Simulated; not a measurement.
Program: an electronic-structure code.

input.yaml

```yaml
crystal:
  periodic: [false, false, false]
  atoms:
    - { symbol: Al, position_ang: [0.401737, 0.0, 0.1858] }
    - { symbol: F, position_ang: [0.445069, 0.0, 1.814961] }
    - { symbol: H, position_ang: [1.77319, 0.0, -0.571857] }
    - { symbol: H, position_ang: [-1.007895, 0.0, -0.498103] }
basis:
  gaussian: { orbitals: def2-TZVP }
hamiltonian:
  xc: hf
neb:
  order_check: false
  images: 5
  f_tol: 0.5
  max_iterations: 8
  final_atoms:
    - { symbol: Al, position_ang: [-0.44601536, 0.0, -1.22642396] }
    - { symbol: F, position_ang: [1.38959324, 0.0, 1.1895625] }
    - { symbol: H, position_ang: [2.27794184, 0.0, 1.0343991] }
    - { symbol: H, position_ang: [-1.60941873, 0.0, -0.06673665] }
  initial_path:
    images:
      - { positions_ang: [[0.401737, 0.0, 0.1858], [0.445069, 0.0, 1.814961], [1.77319, 0.0, -0.571857], [-1.007895, 0.0, -0.498103]] }
      - { positions_ang: [[0.2677462, 0.0, 0.12400296], [0.70515386, 0.0, 1.68969646], [1.76180606, 0.0, -0.29142265], [-1.12260511, 0.0, -0.59147577]] }
      - { positions_ang: [[0.13375539, 0.0, 0.06220592], [0.96523871, 0.0, 1.56443191], [1.75042212, 0.0, -0.01098829], [-1.23731523, 0.0, -0.68484854]] }
      - { positions_ang: [[-0.00023541, 0.0, 0.00040888], [1.22532357, 0.0, 1.43916737], [1.73903818, 0.0, 0.26944606], [-1.35202534, 0.0, -0.77822131]] }
      - { positions_ang: [[-0.14882873, 0.0, -0.4085354], [1.28008013, 0.0, 1.35596575], [1.91867274, 0.0, 0.52443041], [-1.43782314, 0.0, -0.54105976]] }
      - { positions_ang: [[-0.29742204, 0.0, -0.81747968], [1.33483669, 0.0, 1.27276413], [2.09830729, 0.0, 0.77941476], [-1.52362093, 0.0, -0.3038982]] }
      - { positions_ang: [[-0.44601536, 0.0, -1.22642396], [1.38959324, 0.0, 1.1895625], [2.27794184, 0.0, 1.0343991], [-1.60941873, 0.0, -0.06673665]] }
  n_images: 5
```

Command:

```bash
$ dft run input.yaml --threads 2 --pin off --max-ram 3072MiB --backend cpu --events-out ev --progress --plain --runs-dir out
```

Q: Does this input run?

A: The program refused the input.

```
Error: YAML parse error: error: line 31 column 3: unknown field `n_images`, expected one of images, spring, climbing, order_check, relax_end_points, f_tol, exx_force_gate, max_iterations, max_displacement, density_extrapolation, optimiser, initial_path, freeze_fraction, magnetization_jump, magnetization_bend, levels_near_fermi, parallel_images, constraints, final_atoms
  --> <input>:31:3
   |
29 |       - { positions_ang: [[-0.29742204, 0.0, -0.81747968], [1.33483…
30 |       - { positions_ang: [[-0.44601536, 0.0, -1.22642396], [1.38959…
31 |   n_images: 5
   |   ^ unknown field `n_images`, expected one of images, spring, climbing, order_check, relax_end_points, f_tol, exx_force_gate, max_iterations, max_displacement, density_extrapolation, optimiser, initial_path, freeze_fraction, magnetization_jump, magnetization_bend, levels_near_fermi, parallel_images, constraints, final_atoms
```

The run behind this (4 atoms in its input) lasted 0.02 s of wall time on 2 threads of Intel Xeon 6975P-C (Granite Rapids). The host was shared, so the time is rough. The program was a development build.
